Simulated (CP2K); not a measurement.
# IPEA1-xTB run of C2HF2N (SMILES FC1=C(F)N1)

Aim: the energy difference between two shapes of C2HF2N at IPEA1-xTB, from 2 runs. 

The calculation is run with CP2K 2026.2.

3 further runs of the same task are left out: 3 set aside as unsound or not needed.

## (1) Starting point

C2HF2N: 6 atoms, total charge 0, spin state singlet. SMILES: `FC1=C(F)N1`. The shape is that of a GFN2-xTB optimisation.

Bond lengths: F1–C2 1.302 Å, C2–C3 1.279 Å, C3–F4 1.302 Å, C2–N5 1.491 Å, C3–N5 1.489 Å, N5–H6 1.030 Å. Angles: F1–C2–C3 155.1°, F1–C2–N5 139.5°, C3–C2–N5 64.5°, C2–C3–F4 155.5°, C2–C3–N5 64.7°, F4–C3–N5 139.8°, C2–N5–C3 50.8°, C2–N5–H6 113.1°, C3–N5–H6 112.6°.

## (2) Energy and gradient at IPEA1-xTB

File mol.inp:

```
&GLOBAL
    PROJECT_NAME mol
    RUN_TYPE ENERGY_FORCE
    PRINT_LEVEL MEDIUM
&END

&FORCE_EVAL
    METHOD QUICKSTEP
    &DFT
        CHARGE 0
        MULTIPLICITY 1
        &QS
            METHOD XTB
            EPS_DEFAULT 1.0E-10
            &XTB
                GFN_TYPE TBLITE
                &TBLITE
                    METHOD IPEA1
                &END
                CHECK_ATOMIC_CHARGES F
            &END
        &END
        &POISSON
            PERIODIC NONE
            POISSON_SOLVER ANALYTIC
        &END
        &SCF
            SCF_GUESS ATOMIC
            EPS_SCF 1.0E-06
            MAX_SCF 150
            ADDED_MOS 4
            &DIAGONALIZATION
                ALGORITHM STANDARD
            &END
            &MIXING
                METHOD DIRECT_P_MIXING
                ALPHA 0.4
            &END
        &END
        &PRINT
            &MOMENTS
                PERIODIC F
                REFERENCE COM
                MAX_MOMENT 1
            &END
            &MO ON
                ENERGIES T
                OCCUPATION_NUMBERS T
                NDIGITS 6
                &EACH
                    QS_SCF 0
                &END
                ADD_LAST NUMERIC
            &END
            &HIRSHFELD OFF
            &END
        &END
    &END
    &SUBSYS
        &CELL
            ABC [angstrom] 13.9 14.5 15.4
            PERIODIC NONE
        &END
        &COORD
            UNIT bohr
            F     -2.0578173    -1.9704930     2.5547396
            C     -0.5589432    -0.9508724     0.8902311
            C      0.1766138    -0.3833120    -1.3414032
            F      0.1951709    -0.5260809    -3.7974235
            N      1.4603803     1.0091138     0.7389963
            H      0.7845954     2.8216446     0.9548408
        &END
        &TOPOLOGY
            &CENTER_COORDINATES
            &END
        &END
    &END
    &PRINT
        &FORCES ON
        &END
    &END
&END
```

Started as:

```console
$ OMP_NUM_THREADS=1 cp2k.psmp -i mol.inp > mol.out 2>&1
```

The program printed:

```text
CP2K| version string:                                       CP2K version 2026.2
[...]
 GLOBAL| Method name                                                        CP2K
[...]
 GLOBAL| Run type                                                   ENERGY_FORCE
[...]
                             - Atoms:                                          6
[...]
                             - Spherical basis functions:                     27
[...]
 Number of electrons:                                                         28
[...]
  *** SCF run converged in    16 steps ***
[...]
  Fermi energy:                                                -0.28913037786993
[...]
 TB_DIPOLE| Moment [Debye]         -0.42647018       0.46105248      -0.03942977
 TB_DIPOLE| Derivative [a.u.]       0.00000000       0.00000000       0.00000000
[...]
 ENERGY| Total FORCE_EVAL ( QS ) energy [hartree]            -19.798220587984115
 FORCES| Atomic forces [hartree/bohr]
 FORCES|   Atom     x               y               z               |f|
 FORCES|      1  1.28141783E-02  7.20631894E-03 -8.04878405E-03   1.67605824E-02
 FORCES|      2 -7.82655977E-03 -2.96563082E-04 -6.40642034E-03   1.01185577E-02
 FORCES|      3 -9.53062055E-03 -3.55209887E-03 -8.76087000E-04   1.02087052E-02
 FORCES|      4  4.07721568E-03  2.36382692E-03  1.64880196E-02   1.71483572E-02
 FORCES|      5  3.41617167E-03 -2.75086028E-03  7.08629156E-04   4.44292882E-03
 FORCES|      6 -2.95038532E-03 -2.97062363E-03 -1.86535737E-03   4.58355063E-03
 FORCES| Sum    -1.54824070E-16 -7.84962373E-17  1.25767452E-17
 FORCES| Total atomic force                                       1.74041163E-16
[...]
```

Run time: 0.88 s. Hardware: 1 thread of Intel Xeon 6975P-C (Granite Rapids), shared host; peak memory 0.19 GiB.

## (3) The distorted shape

File mol.inp:

```
&GLOBAL
 PROJECT mol
 RUN_TYPE ENERGY_FORCE
 PRINT_LEVEL MEDIUM
&END GLOBAL
&FORCE_EVAL
 METHOD Quickstep
 &DFT
  CHARGE 0
  MULTIPLICITY 1
  &QS
   METHOD XTB
   EPS_DEFAULT 1.0E-10
   &XTB
    GFN_TYPE TBLITE
    &TBLITE
     METHOD IPEA1
    &END TBLITE
    CHECK_ATOMIC_CHARGES F
   &END XTB
  &END QS
  &POISSON
   PERIODIC NONE
   POISSON_SOLVER ANALYTIC
  &END POISSON
  &SCF
   SCF_GUESS ATOMIC
   EPS_SCF 1.0E-06
   MAX_SCF 150
   ADDED_MOS 4
   &DIAGONALIZATION
    ALGORITHM STANDARD
   &END DIAGONALIZATION
   &MIXING
    METHOD DIRECT_P_MIXING
    ALPHA 0.4
   &END MIXING
  &END SCF
  &PRINT
   &MOMENTS
    PERIODIC F
    REFERENCE COM
    MAX_MOMENT 1
   &END MOMENTS
   &MO ON
    ENERGIES T
    OCCUPATION_NUMBERS T
    NDIGITS 6
    &EACH
     QS_SCF 0
    &END EACH
    ADD_LAST NUMERIC
   &END MO
   &HIRSHFELD OFF
   &END HIRSHFELD
  &END PRINT
 &END DFT
 &SUBSYS
  &CELL
   ABC [angstrom] 14.1 14.5 15.4
   PERIODIC NONE
  &END CELL
  &COORD
   UNIT bohr
   F     -2.1799106    -1.9110668     2.5956825
   C     -0.6583296    -0.9409438     0.9381583
   C      0.2934329    -0.4181737    -1.0747061
   F      0.1149142    -0.1889613    -3.8131593
   N      1.8302394     0.8891634     0.7308572
   H      0.6792526     2.8526323     1.0487149
  &END COORD
  &TOPOLOGY
   &CENTER_COORDINATES
   &END CENTER_COORDINATES
  &END TOPOLOGY
 &END SUBSYS
 &PRINT
  &FORCES ON
  &END FORCES
 &END PRINT
&END FORCE_EVAL
```

Started as:

```console
$ OMP_NUM_THREADS=1 cp2k.psmp -i mol.inp -o mol.out
```

The program printed:

```text
CP2K| version string:                                       CP2K version 2026.2
[...]
 GLOBAL| Method name                                                        CP2K
[...]
 GLOBAL| Run type                                                   ENERGY_FORCE
[...]
                             - Atoms:                                          6
[...]
                             - Spherical basis functions:                     27
[...]
 Number of electrons:                                                         28
[...]
  *** SCF run converged in    18 steps ***
[...]
  Fermi energy:                                                -0.29625982738611
[...]
 TB_DIPOLE| Moment [Debye]         -0.78494993       0.27586880       1.05810254
 TB_DIPOLE| Derivative [a.u.]       0.00000000       0.00000000       0.00000000
[...]
 ENERGY| Total FORCE_EVAL ( QS ) energy [hartree]            -19.737805498017195
 FORCES| Atomic forces [hartree/bohr]
 FORCES|   Atom     x               y               z               |f|
 FORCES|      1  2.06111309E-02  9.39040058E-03 -1.24052123E-02   2.58241676E-02
 FORCES|      2 -4.08426200E-02 -3.38343943E-02  1.15426332E-01   1.27028044E-01
 FORCES|      3  5.14764263E-02  4.10584318E-02 -2.00456652E-01   2.10994044E-01
 FORCES|      4  4.81296133E-03 -1.11266238E-02  8.68400432E-02   8.76821501E-02
 FORCES|      5 -1.09868057E-01  7.00466532E-02  2.53757646E-02   1.32745821E-01
 FORCES|      6  7.38101587E-02 -7.55344675E-02 -1.47802750E-02   1.06638885E-01
 FORCES| Sum     4.16333634E-17 -2.35922393E-16 -1.23165367E-16
 FORCES| Total atomic force                                       2.69374126E-16
[...]
```

Run time: 0.93 s. Hardware: 1 thread of Intel Xeon 6975P-C (Granite Rapids), shared host; peak memory 0.19 GiB.

## (4) Summary of results

Level: IPEA1-xTB.

| quantity | value |
| --- | --- |
| first shape: total energy | -19.79822 Eh |
| first shape: dipole moment (from atomic charges alone) | 0.63 D |
| first shape: HOMO energy | -10.83 eV |
| first shape: LUMO energy | -6.97 eV |
| first shape: HOMO–LUMO gap | 3.86 eV |
| first shape: largest force on an atom | 0.882 eV/Å |
| distorted shape: total energy | -19.73781 Eh |
| distorted shape: dipole moment (from atomic charges alone) | 1.35 D |
| distorted shape: HOMO energy | -11.94 eV |
| distorted shape: LUMO energy | -7.17 eV |
| distorted shape: HOMO–LUMO gap | 4.77 eV |
| distorted shape: largest force on an atom | 10.850 eV/Å |
| energy change with the atoms displaced | 1.644 eV |

What this shows: With the atoms displaced the energy rises by 1.64 eV (159 kJ/mol). The first shape isn't relaxed at this level, so the change isn't measured from a minimum. The largest force (first shape) is 0.88 eV/Å: the shape isn't a stationary point for this species at this level. The dipole (first shape) comes from point charges on the atoms alone, without atomic dipoles, so it is partial. The dipole (distorted shape) comes from point charges on the atoms alone, without atomic dipoles, so it is partial.
